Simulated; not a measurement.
GaS (P6₃/mmc, No. 194), treated with r²SCAN+rVV10 (plane waves, PAW).

Numerical settings: plane-wave cutoff 560 eV, 12×12×4 k mesh (along the axes of the cell as run), Fermi–Dirac smearing 0.01 eV, scalar-relativistic PAW data made under PBE.

Cell (relaxed at this level):

```xyz
8
Lattice="3.5799 0.0000 0.0000 -1.7899 3.1003 0.0000 0.0000 0.0000 15.5681" Properties=species:S:1:pos:R:3 pbc="T T T"
Ga     0.0000     2.0668     2.6732
Ga     1.7899     1.0334    10.4573
Ga     0.0000     2.0668     5.1109
Ga     1.7899     1.0334    12.8949
S      0.0000     2.0668     9.3858
S      1.7899     1.0334     1.6017
S      0.0000     2.0668    13.9664
S      1.7899     1.0334     6.1824
```

Estimate the band gap that the calculation returns.


band gap: 1.87 eV (on the SCF k mesh)

Spin–orbit coupling is not included.

The computed numbers hold no vibrational or temperature effects.

It cost around 4 core-minutes (rough) of CPU time.

The program is an electronic-structure code.
